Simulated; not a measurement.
Spin states of C2H4 (C=C). Each multiplicity (1, 3) was relaxed separately, from its own r2SCANh/def2-TZVP geometry; that of the singlet:

```xyz
6

C     -0.6605     0.0315    -0.0101
C      0.6606    -0.0315     0.0101
H     -1.2736    -0.8476     0.1448
H     -1.1823     0.9646    -0.1824
H      1.2736     0.8474    -0.1457
H      1.1823    -0.9645     0.1833
```

Charge 0. Energies are electronic, without zero-point terms. Only these multiplicities were tried. The multiplicity alone is fixed; the spatial state is the one that the search reached.

**Question.** Give the order of the spin states from frozen-core CCSD(T)/def2-TZVP (restricted for the singlet, unrestricted otherwise).

**Answer.** Singlet < triplet. The singlet lies lowest; the triplet follows 67.9 kcal/mol above it.

| state | ΔE (kcal/mol) | <S²> of the reference | point group | bonding | Hessian |
|---|---|---|---|---|---|
| singlet | 0.0 | 0.00 | D2h | same bonds | minimum |
| triplet | 67.9 | 2.01 | D2d | same bonds | minimum |

- singlet: Bonds (Å): C1–C2 1.337, C1–H3 1.086, C1–H4 1.086, C2–H5 1.086, C2–H6 1.086; angles (°): C2–C1–H3 121.5, C2–C1–H4 121.5, H3–C1–H4 116.9, C1–C2–H5 121.5, C1–C2–H6 121.5, H5–C2–H6 116.9.
- triplet: Distances (Å): C1–C2 1.456, C1–H3 1.087, C1–H4 1.087, C2–H5 1.087, C2–H6 1.087; angles (°): C2–C1–H3 121.5, C2–C1–H4 121.5, H3–C1–H4 117.0, C1–C2–H5 121.5, C1–C2–H6 121.5, H5–C2–H6 117.0.
